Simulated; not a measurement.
`C=C1C=C1S` + H₂ → `C=C1C=C1` + H₂S at 600 K and 1 bar (hydrogenolysis of a C–S bond).

Isolated molecules relaxed with PBE0-D4/def2-TZVP; ΔE leaves out vibrations. CCSD(T)/CBS adds triple-zeta CCSD(T) − MP2 to the extrapolated MP2 energy (def2 sets, frozen cores). This one scheme is used for every species. Each species was taken in one conformer, which may not be the lowest.

```json
{"species": "`C=C1C=C1S`", "CCSD(T)/CBS energy (Eh)": "-552.26686", "H − E (kJ/mol)": "212.4", "S (J/(mol·K))": "388.4"}
{"species": "H₂", "CCSD(T)/CBS energy (Eh)": "-1.17544", "H − E (kJ/mol)": "43.9", "S (J/(mol·K))": "150.8"}
{"species": "`C=C1C=C1`", "CCSD(T)/CBS energy (Eh)": "-154.48542", "H − E (kJ/mol)": "200.4", "S (J/(mol·K))": "324.6"}
{"species": "H₂S", "CCSD(T)/CBS energy (Eh)": "-398.97279", "H − E (kJ/mol)": "60.8", "S (J/(mol·K))": "230.9"}
```

H − E and S are ideal-gas, rigid-rotor, harmonic terms from PBE0-D4/def2-TZVP, for one conformer and one mirror image of each species. For small species the MP2-based limit differs from directly extrapolated CCSD(T) by up to some mEh (0.8 for H₂); such offsets cancel only in part. 1 Eh = 2625.50 kJ/mol, R = 8.31446 J/(mol·K).

Task: By hand: ΔE, ΔH, ΔS and ΔG.

Result: ΔE = (-154.48542) + (-398.97279) − (-552.26686) − (-1.17544) = -0.01591 Eh = -41.8 kJ/mol. Δ(H − E) = 200.4 + 60.8 − 212.4 − 43.9 = 4.9, so ΔH = -36.9 kJ/mol. ΔS = 324.6 + 230.9 − 388.4 − 150.8 = 16.3 J/(mol·K). ΔG = -36.9 − 600 × (16.3)/1000 = -46.7 kJ/mol.

Task: By hand: the equilibrium constant, and the temperature at which ΔG would vanish if ΔH and ΔS stayed fixed.

Result: log₁₀ K = −ΔG/(RT ln 10) = 4.1. ΔH and −TΔS have one sign here, so there is no such temperature.

ΔH outweighs TΔS. A doubt of 5 kJ/mol in ΔE shifts log₁₀ K by 0.4 here. Other conformers and mirror images would add mixing entropy, several J/(mol·K) or more a flexible species. These are equilibria of isolated gas molecules and say nothing of rates. Largest T1 diagnostic: 0.013 (customary marks: 0.02 for closed shells, 0.045 for open ones).

Wall times of runs on species here (2 to 9 atoms): PBE0-D4/def2-TZVP relaxation (4 runs), 0.15 to 31 s each; PBE0-D4/def2-TZVP vibrational analysis (4 runs), 0.15 s to 2.9 min each. They ran on 2 threads of Arm Neoverse V1 (where recorded). Some hosts were shared with other jobs. The program was a development build.
